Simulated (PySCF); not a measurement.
An unknown is described by computed data only.

Elements present: C, H and N. Monoisotopic mass: 73.0891 u.

- 13C NMR: chemical shifts (computed TMS as zero) by class: 60.5 (1 C), 40.4 (1 C), 28.8 (1 C), 14.2 (1 C) ppm [GIAO PBE0/pcSseg-1]
- 1H NMR: chemical shifts (computed TMS as zero) by class: 2.63 (3 H), 2.47 (2 H), 1.50 (2 H), 1.03 (3 H), -0.34 (1 H) ppm [GIAO PBE0/pcSseg-1]
- Dipole: 0.96 D [PBE0/pcSseg-1]
- NMR, other nuclei: isotropic shieldings of nuclei other than C and H, by class: 217 (1 N) ppm [GIAO PBE0/pcSseg-1]
- Rotational structure: rotational constants A, B, C: 18.752, 2.066, 1.960 GHz [GFN2-xTB]

Gas-phase values; electronic properties from PySCF, density fitting. Levels stand in brackets. Geometry: GFN2-xTB, one conformer, isolated molecule. Each NMR value is the plain mean over a class of atoms that symmetry, rotation or inversion makes alike.

Q: Which formula fits the mass and the elements?

A: C4H11N (calculated 73.0891). No other formula that holds each of these elements comes within 0.0003 u with a fitting electron parity and a possible valence count.

Q: What is the compound? Reason from the data.

A: Numbering: `[CH3:1][CH2:2][CH2:3][NH:4][CH3:5]`. Its formula, C4H11N, gives 0 degrees of unsaturation, so no ring and no π bond. 4 carbons fall into 4 classes; from least to most shielded: sp3 carbon bound to nitrogen [C3] (60.5 ppm), N-methyl carbon [C5] (40.4 ppm), chain CH2 carbon [C2] (28.8 ppm), methyl carbon [C1] (14.2 ppm). Hydrogen classes from least to most shielded: 3 H on an N-methyl carbon, C5 (2.63 ppm), 2 H on an sp3 carbon bound to nitrogen, C3 (2.47 ppm), 2 H on a chain CH2 carbon, C2 (1.50 ppm), 3 H on a methyl carbon, C1 (1.03 ppm), 1 H on a secondary amine nitrogen, N4 (-0.34 ppm). The other shieldings belong to: 217 ppm, secondary amine nitrogen [N4]. By its constants the optimised geometry is an asymmetric top. Structure: `CCCNC`. Computed isomers that give other values at the same levels: `CC(C)(C)N` (13C chemical shifts (computed TMS as zero) by class: 49.0 (1 C), 34.4 (3 C) ppm). The assignments are read from this structure; whether some other isomer fits the data as well wasn't checked.

Shape of the structure used: `[CH3:1][CH2:2][CH2:3][NH:4][CH3:5]`: C1–C2–C3–N4 174°, C2–C3–N4–C5 178°.

Run times: of two timed runs behind this (PBE0/pcSseg-1 NMR shielding; inputs of 16 atoms), the shorter needed 9.5 s of wall time and the longer 14 s, on one thread of Intel Xeon at 2.3 GHz (where recorded). Some hosts were shared with other jobs, which can slow a run.
